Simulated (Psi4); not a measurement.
**C2H3Si (SMILES C#C[SiH2]) at UBLYP/6-311+G(d,p) (density fitting)**

What is the electrostatic solvation energy at fixed shape (IEF-PCM, benzene) of C2H3Si at UBLYP/6-311+G** (density fitting)? 

Program for the calculation: Psi4 1.11.

1 further run of the same task is left out (set aside as unsound or not needed).

**1. The structure to begin with**

C2H3Si has 6 atoms, charge 0, and is taken as a doublet. As SMILES, `C#C[SiH2]`. The coordinates come from a PBE0-D4/def2-TZVP relaxation.

Bond lengths: C1–C2 1.210 Å, C2–Si3 1.803 Å, C1–H4 1.066 Å, Si3–H5 1.484 Å, Si3–H6 1.484 Å. Angles: C1–C2–Si3 174.9°, C2–C1–H4 179.3°, C2–Si3–H5 111.4°, C2–Si3–H6 111.4°, H5–Si3–H6 112.5°.

**2. Energy and one-electron properties at UBLYP/6-311+G(d,p) (density fitting)**

File calc.dat:

```
memory 1600 MB

molecule m {
  0 2
  C      1.019700    -1.302300     0.535000
  C      0.376000    -0.354500     0.145700
  Si    -0.444500     1.136900    -0.449500
  H      1.575400    -2.144400     0.879400
  H     -1.137600     0.894600    -1.738800
  H     -1.346900     1.705600     0.581800
  units angstrom
  symmetry c1
}

set reference uks
set scf_type disk_df

e, wfn = energy('blyp/6-311+G**', return_wfn=True)
oeprop(wfn, 'NO_OCCUPATIONS', 'MAYER_INDICES', 'MULTIPOLE(3)')
```

Launch:

```
$ psi4 calc.dat calc.out -n 1
```

calc.out:

```text
Psi4 1.11 release

   => Loading Basis Set <=

    Name: 6-311+G**
    Role: ORBITAL
    Keyword: BASIS

         ---------------------------------------------------------
                                   SCF
                              UKS Reference
                        1 Threads,   1525 MiB Core
         ---------------------------------------------------------

  ==> Geometry <==

    Molecular point group: c1
    Full point group: C1

    Geometry (in Angstrom), charge = 0, multiplicity = 2:

       Center              X                  Y                   Z               Mass
    ------------   -----------------  -----------------  -----------------  -----------------
         C            0.957946952426    -1.527475345263     0.620217572368    12.000000000000
         C            0.314246952426    -0.579675345263     0.230917572368    12.000000000000
         SI          -0.506253047574     0.911724654737    -0.364282427632    27.976926534650
         H            1.513646952426    -2.369575345263     0.964617572368     1.007825032230
         H           -1.199353047574     0.669424654737    -1.653582427632     1.007825032230
         H           -1.408653047574     1.480424654737     0.667017572368     1.007825032230

  Running in c1 symmetry.

  Rotational constants: A =      4.48853  B =      0.17067  C =      0.16665 [cm^-1]
  Rotational constants: A = 134562.59856  B =   5116.50038  C =   4996.18529 [MHz]
  Nuclear repulsion =   75.762560947667225

  Charge       = 0
  Multiplicity = 2
  Electrons    = 29
  Nalpha       = 15
  Nbeta        = 14

  ==> Algorithm <==

  SCF Algorithm Type is DISK_DF.
  DIIS enabled.
  MOM disabled.
  Fractional occupation disabled.
  Guess Type is SAD.
  Energy threshold   = 1.00e-06
  Density threshold  = 1.00e-06
  Integral threshold = 1.00e-12

  ==> Primary Basis <==

  Basis Set: 6-311+G**
    Blend: 6-311+G**
    Number of shells: 46
    Number of basis functions: 92
    Number of Cartesian functions: 95
    Spherical Harmonics?: true
    Max angular momentum: 2

  ==> DFT Potential <==

   => LibXC <=

    Version 7.1.2

   => Composite Functional: BLYP <=

    BLYP GGA Exchange-Correlation Functional

    Deriv               =              1
    GGA                 =           TRUE
    Meta                =          FALSE

    Exchange Hybrid     =          FALSE
    MP2 Hybrid          =          FALSE

   => Exchange Functionals <=

    1.0000     XC_GGA_X_B88

   => Correlation Functionals <=

    1.0000     XC_GGA_C_LYP

   => LibXC Density Thresholds  <==

    XC_GGA_C_LYP:  1.00E-14
    XC_GGA_X_B88:  1.00E-15

   => Molecular Quadrature <=

    Radial Scheme          =       TREUTLER
    Pruning Scheme         =           NONE
    Nuclear Scheme         =       TREUTLER

    Blocking Scheme        =         OCTREE
    BS radius alpha        =              1
    Pruning alpha          =              1
    Radial Points          =             75
    Spherical Points       =            302
    Total Points           =         131774
    Total Blocks           =           1043
    Max Points             =            256
    Max Functions          =             91
    Weights Tolerance      =       1.00E-15

   => Loading Basis Set <=

    Name: (6-311+G** AUX)
    Role: JKFIT
    Keyword: DF_BASIS_SCF

  ==> Integral Setup <==

  ==> DiskDFJK: Density-Fitted J/K Matrices <==

    J tasked:                  Yes
    K tasked:                   No
    wK tasked:                  No
    Integrals threads:           1
    Memory [MiB]:              861
    Algorithm:                Core
    Integral Cache:           NONE
    Schwarz Cutoff:          1E-12
    Fitting Condition:       1E-10

   => Auxiliary Basis Set <=

  Basis Set: (6-311+G** AUX)
    Blend: HEAVY-AUG-CC-PVTZ-JKFIT
    Number of shells: 132
    Number of basis functions: 444
    Number of Cartesian functions: 547
    Spherical Harmonics?: true
    Max angular momentum: 4

  Cached 100.0% of DFT collocation blocks in 0.276 [GiB].

  Minimum eigenvalue in the overlap matrix is 2.1106271355E-05.
  Reciprocal condition number of the overlap matrix is 3.1418358357E-06.
    Using symmetric orthogonalization.

  ==> Pre-Iterations <==

  SCF Guess: Superposition of Atomic Densities via on-the-fly atomic UHF (no occupation information).

   -------------------------
    Irrep   Nso     Nmo
   -------------------------
     A         92      92
   -------------------------
    Total      92      92
   -------------------------

  ==> Iterations <==

                           Total Energy        Delta E     RMS |[F,P]|

   @DF-UKS iter SAD:  -366.75748519279796   -3.66757e+02   0.00000e+00
   @DF-UKS iter   1:  -366.83672885625447   -7.92437e-02   1.06840e-02 DIIS/ADIIS
   @DF-UKS iter   2:  -362.44213278830472    4.39460e+00   2.22435e-02 DIIS/ADIIS
   @DF-UKS iter   3:  -367.26518830124445   -4.82306e+00   4.35094e-03 DIIS/ADIIS
   @DF-UKS iter   4:  -367.12445331459782    1.40735e-01   7.12003e-03 DIIS/ADIIS
   @DF-UKS iter   5:  -367.37852577943676   -2.54072e-01   1.44835e-03 DIIS/ADIIS
   @DF-UKS iter   6:  -367.38852674255162   -1.00010e-02   1.74348e-04 DIIS/ADIIS
   @DF-UKS iter   7:  -367.38867616604404   -1.49423e-04   8.89308e-05 DIIS
   @DF-UKS iter   8:  -367.38871616118536   -3.99951e-05   1.41078e-05 DIIS
   @DF-UKS iter   9:  -367.38871775290357   -1.59172e-06   4.19917e-06 DIIS
   @DF-UKS iter  10:  -367.38871796988622   -2.16983e-07   1.96424e-06 DIIS
   @DF-UKS iter  11:  -367.38871801716869   -4.72825e-08   6.42719e-07 DIIS
  Energy and wave function converged.

  ==> Post-Iterations <==

   Electrons on quadrature grid:
      Nalpha   =   14.9999989903 ; deviation = -1.010e-06
      Nbeta    =   14.0000007517 ; deviation = 7.517e-07
      Ntotal   =   28.9999997420 ; deviation = -2.580e-07

   @Spin Contamination Metric:   3.096310653E-03
   @S^2 Expected:                7.500000000E-01
   @S^2 Observed:                7.530963107E-01
   @S   Expected:                5.000000000E-01
   @S   Observed:                5.000000000E-01

    Orbital Energies [Eh]
    ---------------------

    Alpha Occupied:

       1A    -65.462664     2A     -9.919627     3A     -9.904840
       4A     -5.066443     5A     -3.487212     6A     -3.483132
       7A     -3.482115     8A     -0.683114     9A     -0.525814
      10A     -0.473580    11A     -0.360466    12A     -0.329530
      13A     -0.276455    14A     -0.259268    15A     -0.181719

    Alpha Virtual:

      16A     -0.037593    17A     -0.023714    18A     -0.009155
      19A      0.001166    20A      0.011361    21A      0.029358
      22A      0.036132    23A      0.058221    24A      0.058590
      25A      0.073932    26A      0.080348    27A      0.083785
      28A      0.107864    29A      0.134089    30A      0.134383
      31A      0.139077    32A      0.172675    33A      0.190317
      34A      0.244056    35A      0.257192    36A      0.297571
      37A      0.336945    38A      0.347958    39A      0.376282
      40A      0.483123    41A      0.496848    42A      0.506167
      43A      0.525294    44A      0.532393    45A      0.625562
      46A      0.655421    47A      0.656570    48A      0.665420
      49A      0.687841    50A      0.774197    51A      0.784201
      52A      0.800727    53A      1.034645    54A      1.055375
      55A      1.086881    56A      1.115002    57A      1.123738
      58A      1.140287    59A      1.174590    60A      1.177694
      61A      1.285687    62A      1.309328    63A      1.378108
      64A      1.443890    65A      1.493490    66A      1.509781
      67A      1.535763    68A      1.628855    69A      1.636850
      70A      1.783718    71A      1.877001    72A      2.019717
      73A      2.259339    74A      2.269097    75A      2.412176
      76A      2.510479    77A      2.543235    78A      2.552155
      79A      2.639793    80A      2.644908    81A      2.888514
      82A      2.892653    83A      3.091345    84A      3.256404
      85A      3.414000    86A      5.579227    87A     11.098959
      88A     11.206003    89A     11.280777    90A     23.136152
      91A     24.648945    92A    140.407840

    Beta Occupied:

       1A    -65.459827     2A     -9.917237     3A     -9.905323
       4A     -5.063523     5A     -3.481099     6A     -3.480055
       7A     -3.479989     8A     -0.679574     9A     -0.518279
      10A     -0.467412    11A     -0.355768    12A     -0.324255
      13A     -0.267390    14A     -0.257526

    Beta Virtual:

      15A     -0.134418    16A     -0.034113    17A     -0.013624
      18A     -0.005606    19A      0.005996    20A      0.012932
      21A      0.030074    22A      0.043922    23A      0.064398
      24A      0.064503    25A      0.077365    26A      0.088604
      27A      0.092707    28A      0.111485    29A      0.134404
      30A      0.135678    31A      0.142439    32A      0.174044
      33A      0.193199    34A      0.246535    35A      0.277655
      36A      0.301795    37A      0.344215    38A      0.355533
      39A      0.381666    40A      0.497450    41A      0.509779
      42A      0.516950    43A      0.534276    44A      0.546513
      45A      0.634490    46A      0.659151    47A      0.666371
      48A      0.679029    49A      0.702625    50A      0.784996
      51A      0.793925    52A      0.804637    53A      1.041817
      54A      1.061635    55A      1.091250    56A      1.120743
      57A      1.127401    58A      1.149913    59A      1.182828
      60A      1.200075    61A      1.296999    62A      1.317113
      63A      1.385173    64A      1.454339    65A      1.498769
      66A      1.514596    67A      1.541935    68A      1.633885
      69A      1.638701    70A      1.786397    71A      1.883391
      72A      2.027069    73A      2.265812    74A      2.271101
      75A      2.414209    76A      2.517964    77A      2.545988
      78A      2.558716    79A      2.646812    80A      2.648595
      81A      2.892087    82A      2.893127    83A      3.093280
      84A      3.259379    85A      3.417203    86A      5.588037
      87A     11.111920    88A     11.209442    89A     11.284477
      90A     23.137052    91A     24.650803    92A    140.411285

    Final Occupation by Irrep:
              A
    DOCC [    14 ]
    SOCC [     1 ]
    NA   [    15 ]
    NB   [    14 ]

  @DF-UKS Final Energy:  -367.38871801716869

   => Energetics <=

    Nuclear Repulsion Energy =             75.7625609476672253
    One-Electron Energy =                -655.2848268521671571
    Two-Electron Energy =                 244.9085618262068351
    DFT Exchange-Correlation Energy =     -32.7750139388755954
    Empirical Dispersion Energy =           0.0000000000000000
    VV10 Nonlocal Energy =                  0.0000000000000000
    Total Energy =                       -367.3887180171686850

  UHF NO Occupations:
  HONO-2 :   13  A 1.9997998
  HONO-1 :   14  A 1.9989024
  HONO-0 :   15  A 1.0000000
  LUNO+0 :   16  A 0.0010976
  LUNO+1 :   17  A 0.0002002
  LUNO+2 :   18  A 0.0000872
  LUNO+3 :   19  A 0.0000745

Computation Completed

Properties will be evaluated at   0.000000,   0.000000,   0.000000 [a0]

Properties computed using the SCF density matrix

 Multipole Moments:

 ------------------------------------------------------------------------------------
     Multipole            Electronic (a.u.)      Nuclear  (a.u.)        Total (a.u.)
 ------------------------------------------------------------------------------------

 L = 1.  Multiply by 2.5417464519 to convert [e a0] to [Debye]
 Dipole X            :          1.1579463           -1.0369653            0.1209810
 Dipole Y            :          0.0803630           -0.1861097           -0.1057467
 Dipole Z            :          0.0763987           -0.0285167            0.0478820
 Magnitude           :                                                    0.1676647

 ------------------------------------------------------------------------------------

	total time  =         10 seconds =       0.17 minutes

Properties will be evaluated at   0.000000,   0.000000,   0.000000 [a0]
OEProp: No title given, name of density matrix used for the following properties is 'SCF alpha density'

 Multipole Moments:

 ------------------------------------------------------------------------------------
     Multipole            Electronic (a.u.)      Nuclear  (a.u.)        Total (a.u.)
 ------------------------------------------------------------------------------------

 L = 1.  Multiply by 2.5417464519 to convert [e a0] to [Debye]
 Dipole X            :          1.1579463           -1.0369653            0.1209810
 Dipole Y            :          0.0803630           -0.1861097           -0.1057467
 Dipole Z            :          0.0763987           -0.0285167            0.0478820
 Magnitude           :                                                    0.1676647

 L = 2.  Multiply by 1.3450342976 to convert [e a0^2] to [Debye ang]
 Quadrupole XX       :        -74.2005953           54.9960031          -19.2045922
 Quadrupole XY       :         79.2727177          -81.4534121           -2.1806944
 Quadrupole XZ       :        -31.5730138           32.4459613            0.8729476
 Quadrupole YY       :       -145.5536675          128.2272472          -17.3264202
 Quadrupole YZ       :         47.0777869          -48.3604778           -1.2826909
 Quadrupole ZZ       :        -50.6022788           30.6951397          -19.9071391
 Traceless XX        :         15.9182519          -16.3101269           -0.3918750
 Traceless YY        :        -55.4348203           56.9211172            1.4862969
 Traceless ZZ        :         39.5165684          -40.6109903           -1.0944220

 L = 3.  Multiply by 0.7117614979 to convert [e a0^3] to [Debye ang^2]
 Octupole XXX        :        -11.8370037           17.4896516            5.6526479
 Octupole XXY        :         40.5203537          -47.3112605           -6.7909068
 Octupole XXZ        :        -20.2944149           22.9421700            2.6477551
 Octupole XYY        :        -77.2581135           87.9084799           10.6503664
 Octupole XYZ        :         42.4123635          -46.3392679           -3.9269044
 Octupole XZZ        :         10.5263385           -7.6037593            2.9225793
 Octupole YYY        :        131.0979796         -146.4537061          -15.3557265
 Octupole YYZ        :        -67.8381391           74.5408887            6.7027495
 Octupole YZZ        :          9.5102262          -11.6938323           -2.1836061
 Octupole ZZZ        :         17.7477200          -16.8609756            0.8867444

 ------------------------------------------------------------------------------------

  Mayer Bond Indices:

  Total Bond Index:
  Irrep: 1 Size: 6 x 6

                 1                   2                   3                   4                   5

    1     0.00000000000000     2.72025887243076     0.17378816357459     0.87684867922613     0.01214932294384
    2     2.72025887243076     0.00000000000000     0.93588004701770     0.10192582050666    -0.00991991885533
    3     0.17378816357459     0.93588004701770     0.00000000000000     0.00391581527728     0.93143646696984
    4     0.87684867922613     0.10192582050666     0.00391581527728     0.00000000000000     0.00053418348018
    5     0.01214932294384    -0.00991991885533     0.93143646696984     0.00053418348018     0.00000000000000
    6     0.01215236588012    -0.00991798205490     0.93142913122686     0.00053412154737     0.01146363913981

                 6

    1     0.01215236588012
    2    -0.00991798205490
    3     0.93142913122686
    4     0.00053412154737
    5     0.01146363913981
    6     0.00000000000000

  Alpha Contribution:
  Irrep: 1 Size: 6 x 6

                 1                   2                   3                   4                   5

    1     0.00000000000000     1.34758981917604     0.11800322420953     0.43643811199711     0.00825497924630
    2     1.34758981917604     0.00000000000000     0.40436967424101     0.05278464729556    -0.00862654496897
    3     0.11800322420953     0.40436967424101     0.00000000000000     0.00219402195741     0.46358042266881
    4     0.43643811199711     0.05278464729556     0.00219402195741     0.00000000000000     0.00027633312661
    5     0.00825497924630    -0.00862654496897     0.46358042266881     0.00027633312661     0.00000000000000
    6     0.00825631289118    -0.00862539726919     0.46357635809527     0.00027629899616     0.00337722725742

                 6

    1     0.00825631289118
    2    -0.00862539726919
    3     0.46357635809527
    4     0.00027629899616
    5     0.00337722725742
    6     0.00000000000000

  Beta Contribution:
  Irrep: 1 Size: 6 x 6

                 1                   2                   3                   4                   5

    1     0.00000000000000     1.37266905325472     0.05578493936506     0.44041056722901     0.00389434369754
    2     1.37266905325472     0.00000000000000     0.53151037277669     0.04914117321110    -0.00129337388636
    3     0.05578493936506     0.53151037277669     0.00000000000000     0.00172179331988     0.46785604430103
    4     0.44041056722901     0.04914117321110     0.00172179331988     0.00000000000000     0.00025785035356
    5     0.00389434369754    -0.00129337388636     0.46785604430103     0.00025785035356     0.00000000000000
    6     0.00389605298894    -0.00129258478570     0.46785277313159     0.00025782255122     0.00808641188239

                 6

    1     0.00389605298894
    2    -0.00129258478570
    3     0.46785277313159
    4     0.00025782255122
    5     0.00808641188239
    6     0.00000000000000

  Atomic Valences:

 #  #
 Irrep: 1
      1:    3.795197404055441
      2:    3.738226839044893
      3:    2.976449624066281
      4:    0.983758620037622
      5:    0.945663693678345
      6:    0.945661275739272

  Natural Orbital Occupations:

  Alpha Occupations:
  HONO-2 :   13  A    1.000
  HONO-1 :   14  A    1.000
  HONO-0 :   15  A    1.000
  LUNO+0 :   16  A    0.000
  LUNO+1 :   17  A    0.000
  LUNO+2 :   18  A    0.000
  LUNO+3 :   19  A    0.000

  Beta Occupations:
  HONO-2 :   11  A    1.000
  HONO-1 :   13  A    1.000
  HONO-0 :   14  A    1.000
  LUNO+0 :   15  A    0.000
  LUNO+1 :   16  A    0.000
  LUNO+2 :   17  A    0.000
  LUNO+3 :   18  A    0.000

  Total Occupations:
  HONO-2 :   12  A    2.000
  HONO-1 :   13  A    2.000
  HONO-0 :   14  A    2.000
  LUNO+0 :   15  A    1.000
  LUNO+1 :   16  A    0.000
  LUNO+2 :   17  A    0.000
  LUNO+3 :   18  A    0.000

    Psi4 run time: 0:00:09.42
```

It took 11 s on 1 thread of AMD EPYC 7R43 (Zen 3), shared host; peak memory 0.5 GiB.

(Part 1 of 2 ends here.)
